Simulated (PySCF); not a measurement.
**Assigning NMR signals**

Atom-mapped SMILES (the numbers label the heavy atoms): `[CH3:1][O:2][CH2:3][CH2:4][OH:5]` (H(Xn): hydrogen on atom n).

How the numbers were obtained: geometry from GFN2-xTB, shielding tensors at PBE0/pcSseg-1 (GIAO), B3LYP/pcJ-1 coupling constants (without the spin–dipole term), in PySCF 2.14.0 with density-fitted response routines (one conformer, gas phase, non-relativistic Hamiltonian, averaged over atoms made equivalent by symmetry, fast rotation or ring inversion).

Shifts are taken against calculated references (same method and geometry level): $^{13}$C (186.93 ppm), $^{1}$H (31.72 ppm) vs TMS.

(1) Assign these signals to the numbered atoms. $^{13}$C{$^{1}$H} NMR (computed): δ 79.4 (CH2), 66.9 (CH2), 61.8 (CH3).

(2) Assign these signals to the numbered atoms. $^{1}$H NMR (600 MHz, computed): δ 3.96 (t, J = 5.0 Hz, 2H), 3.58 (s, 3H), 3.42 (t, J = 5.0 Hz, 2H), 1.46 (br s, 1H).

## Answers

(1) 
| δ (ppm) | atoms | environment | reason |
| --- | --- | --- | --- |
| 79.4 | C3 | sp3 CH2 bonded to O | pulled downfield by the heteroatom |
| 66.9 | C4 | sp3 CH2 bonded to O | – |
| 61.8 | C1 | methyl carbon bonded to O | pulled downfield by the heteroatom |

(2) 
| δ (ppm) | atoms | environment | reason |
| --- | --- | --- | --- |
| 3.96 | H(C4) | hydrogen on an sp3 CH2 bonded to O | its carbon carries O, hence the downfield position |
| 3.58 | H(C1) | hydrogen on a methyl carbon bonded to O | its carbon carries O, which withdraws density |
| 3.42 | H(C3) | hydrogen on an sp3 CH2 bonded to O | its carbon carries O, an electronegative neighbour |
| 1.46 | H(O5) | hydrogen on an alcohol oxygen | exchangeable, gas-phase position |

OH and NH positions are those of a molecule without intermolecular hydrogen bonds; in solution they move with solvent, concentration and temperature, and exchange usually removes their couplings. Multiplet labels drop couplings under 1 Hz and merge nearly equal ones. Unscaled 3J(H,H) at this level run about 10 % above measured values. Shifts are as computed. Against solution values, carbons near 30 ppm lie about +3 ppm off and those near 130 ppm about +5 ppm. Of 1211 compounds with measured shifts, 218 miss one by over three times the rms of a fit or turn the order of signals round; such compounds aren't used in these exercises. Couplings to exchangeable protons are dropped. Chain 3J(H,H) values assume equally populated staggered rotamers: (2 J gauche + J anti)/3.

Wall-clock times with 13 atoms in the input: PBE0/pcSseg-1 NMR shielding, 7.8 s; B3LYP/pcJ-1 indirect spin-spin coupling, 17 s. They ran on one thread (processor not recorded). Each time covers all that its run computed.
